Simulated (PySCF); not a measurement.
**C5H12S (SMILES CC(C)CCS) at 6 levels**

Aim: a comparison of 6 runs (B3LYP/6-31G*, BHLYP/6-31G*, M06-L/6-31G*, PBE0/6-31G*, r2SCAN/6-31G*, wB97X/6-31G*) of C5H12S. Input form: a Python script.

The calculation is run with PySCF 2.14.0.

1 further run of the same task is left out (set aside as unsound or not needed).

## Step 1: The system as given

C5H12S: 18 atoms, total charge 0, spin state singlet. As SMILES, `CC(C)CCS`. Geometry: relaxed at GFN2-xTB. This is one conformer, not always the lowest.

Some bond lengths: C1–C2 1.527 Å, C2–C3 1.527 Å, C2–C4 1.533 Å, C4–C5 1.521 Å, C5–S6 1.828 Å, C1–H7 1.087 Å, C1–H8 1.088 Å, C1–H9 1.088 Å, C2–H10 1.095 Å, C3–H11 1.087 Å, C3–H12 1.087 Å, C3–H13 1.089 Å, C4–H14 1.094 Å, C4–H15 1.094 Å, C5–H16 1.091 Å, C5–H17 1.088 Å. Some angles: C1–C2–C3 110.0°, C1–C2–C4 109.7°, C3–C2–C4 111.7°, C2–C4–C5 114.2°, C4–C5–S6 113.1°, C1–C2–H10 108.6°, C3–C2–H10 108.6°, C4–C2–H10 108.3°, C2–C1–H7 110.4°, C2–C1–H8 110.4°.

## Step 2: The energy at B3LYP/6-31G(d) (spherical functions) (run 1)

The input, job.py:

```python
from pyscf import gto, dft

mol = gto.M(
    atom='''
C        0.544780      -0.602300       1.839790
C       -0.209980      -0.108490       0.607360
C       -1.340400      -1.075920       0.265850
C        0.765400       0.059650      -0.563060
C        0.177350       0.778000      -1.768160
S       -0.373610       2.479960      -1.390750
H       -0.133090      -0.707430       2.683440
H        0.999270      -1.571330       1.642470
H        1.331110       0.095660       2.119170
H       -0.645620       0.870610       0.834260
H       -1.990170      -1.210610       1.127360
H       -1.947690      -0.700880      -0.553690
H       -0.938460      -2.047560      -0.015620
H        1.109090      -0.925290      -0.891400
H        1.640650       0.617000      -0.216760
H        0.906320       0.842530      -2.576730
H       -0.713790       0.276080      -2.140530
H        0.818850       2.930320      -1.002990
''',
    verbose=3,
    max_memory=1860,
    basis='6-31g*',
    charge=0,
)

calc0 = dft.RKS(mol, xc='b3lyp')
calc0.grids.level = 5
calc0.conv_tol = 1e-10
calc0.kernel()
if not calc0.converged:
    calc0 = calc0.newton().run(calc0.mo_coeff, calc0.mo_occ)

e_tot = calc0.e_tot
print('Final energy', e_tot)
```

Run with:

```console
OMP_NUM_THREADS=1 python job.py
```

The program printed:

```text
converged SCF energy = -595.945276109303
Final energy -595.945276109303
```

Wall time 46 s (1 thread of Intel Xeon at 2.70GHz, shared host); peak memory 0.63 GiB.

## Step 3: The energy at BHLYP/6-31G(d) (spherical functions) (run 2)

Edit job.py of step 2 so:

```diff
@@ -2,3 +2,3 @@
 
-mol = gto.M(
+molecule = gto.M(
     atom='''
@@ -23,11 +23,12 @@
 ''',
+    basis='6-31g*',
+    max_memory=1860,
+    charge=0,
     verbose=3,
-    max_memory=1860,
-    basis='6-31g*',
-    charge=0,
 )
 
-calc0 = dft.RKS(mol, xc='b3lyp')
+calc0 = dft.RKS(molecule)
+calc0.xc = 'bhandhlyp'
+calc0.conv_tol = 1e-10
 calc0.grids.level = 5
-calc0.conv_tol = 1e-10
 calc0.kernel()
@@ -36,3 +37,3 @@
 
-e_tot = calc0.e_tot
-print('Final energy', e_tot)
+etot = calc0.e_tot
+print('Final energy', etot)
```

Run with:

```console
OMP_NUM_THREADS=1 python job.py
```

The program printed:

```text
converged SCF energy = -595.792109097581
Final energy -595.7921090975808
```

It took 54 s on 1 thread of Intel Xeon at 2.70GHz, shared host; peak memory 0.63 GiB.

Run 3 isn't shown in full; the table further down has it.

## Step 4: A single-point energy at PBE0/6-31G(d) (spherical functions) (run 4)

The input, job.py:

```python
from pyscf import gto, dft

mol = gto.M(
    atom='''
C      1.029485    -1.138182     3.476699
C     -0.396805    -0.205016     1.147744
C     -2.532989    -2.033194     0.502384
C      1.446396     0.112722    -1.064029
C      0.335143     1.470207    -3.341338
S     -0.706021     4.686445    -2.628137
H     -0.251504    -1.336849     5.070967
H      1.888347    -2.969383     3.103818
H      2.515433     0.180771     4.004651
H     -1.220045     1.645214     1.576523
H     -3.760876    -2.287721     2.130402
H     -3.680601    -1.324471    -1.046322
H     -1.773432    -3.869328    -0.029518
H      2.095876    -1.748545    -1.684502
H      3.100379     1.165961    -0.409617
H      1.712697     1.592151    -4.869314
H     -1.348868     0.521716    -4.045015
H      1.547402     5.537502    -1.895376
''',
    max_memory=1860,
    verbose=4,
    basis='6-31g*',
    unit='bohr',
)

myscf = dft.RKS(mol)
myscf.xc = 'pbe0'
myscf.grids.level = 5
myscf.conv_tol = 1e-10
myscf.kernel()
if not myscf.converged:
    myscf = myscf.newton().run(myscf.mo_coeff, myscf.mo_occ)

energy = myscf.e_tot
print('E = %.10f Eh' % energy)
```

Run with:

```console
OMP_NUM_THREADS=1 python job.py
```

The program printed:

```text
PySCF version 2.14.0

[... 85 lines left out ...]
converged SCF energy = -595.541236992994
E = -595.5412369930 Eh
```

It took 46 s on 1 thread of Intel Xeon at 2.70GHz, shared host; peak memory 0.63 GiB.

Run 5 isn't shown in full; the table further down has it.

## Step 5: A single-point energy at wB97X/6-31G(d) (spherical functions) (run 6)

The input, geometry.xyz:

```xyz
18

C      0.544780    -0.602300     1.839790
C     -0.209980    -0.108490     0.607360
C     -1.340400    -1.075920     0.265850
C      0.765400     0.059650    -0.563060
C      0.177350     0.778000    -1.768160
S     -0.373610     2.479960    -1.390750
H     -0.133090    -0.707430     2.683440
H      0.999270    -1.571330     1.642470
H      1.331110     0.095660     2.119170
H     -0.645620     0.870610     0.834260
H     -1.990170    -1.210610     1.127360
H     -1.947690    -0.700880    -0.553690
H     -0.938460    -2.047560    -0.015620
H      1.109090    -0.925290    -0.891400
H      1.640650     0.617000    -0.216760
H      0.906320     0.842530    -2.576730
H     -0.713790     0.276080    -2.140530
H      0.818850     2.930320    -1.002990
```

The input, run.py:

```python
from pyscf import gto, dft

mol = gto.Mole()
mol.atom = 'geometry.xyz'
mol.basis = '6-31g*'
mol.charge = 0
mol.max_memory = 1860
mol.spin = 0
mol.verbose = 4
mol.build()

mf = dft.RKS(mol)
mf.xc = 'wb97x'
mf.conv_tol = 1e-10
mf.grids.level = 5
mf.kernel()
if not mf.converged:
    mf = mf.newton().run(mf.mo_coeff, mf.mo_occ)

e_final = mf.e_tot
print('Final energy', e_final)
```

Run with:

```console
OMP_NUM_THREADS=1 python run.py
```

The program printed:

```text
PySCF version 2.14.0

[... 87 lines left out ...]
converged SCF energy = -595.87592536957
Final energy -595.8759253695703
```

Wall time 89 s (1 thread of Intel Xeon at 2.70GHz, shared host); peak memory 0.63 GiB.

## Step 6: All runs side by side

| run | level | energy (Eh) | dipole moment (D) | HOMO energy (eV) | LUMO energy (eV) | wall time |
| --- | --- | --- | --- | --- | --- | --- |
| 1 | B3LYP/6-31G* (spherical functions) | -595.945276 | 1.68 | -6.31 | 0.88 | 46 s |
| 2 | BHLYP/6-31G* (spherical functions) | -595.792109 | 1.71 | -7.72 | 2.19 | 54 s |
| 3 | M06-L/6-31G* (spherical functions) | -595.886187 | 1.68 | -5.63 | 0.38 | 85 s |
| 4 | PBE0/6-31G* (spherical functions) | -595.541237 | 1.75 | -6.59 | 1.12 | 46 s |
| 5 | r2SCAN/6-31G* (spherical functions) | -595.762775 | 1.78 | -5.60 | 0.36 | 94 s |
| 6 | wB97X/6-31G* (spherical functions) | -595.875925 | 1.74 | -9.02 | 3.33 | 89 s |

## Step 7: Results

| quantity | value |
| --- | --- |
| run 6: total energy | -595.87593 Eh |
| run 6: dipole moment | 1.74 D |
| run 6: HOMO energy | -9.02 eV |
| run 6: LUMO energy | 3.33 eV |
| run 6: HOMO–LUMO gap | 12.34 eV |

The dipole moment (its size) runs from 1.68 D (B3LYP/6-31G*) to 1.78 D (r2SCAN/6-31G*). The HOMO–LUMO gap runs from 5.96 eV (r2SCAN/6-31G*) to 12.34 eV (wB97X/6-31G*). Totals of different functionals can't be ranked against each other. All runs together took 6.9 min, the longest 94 s.
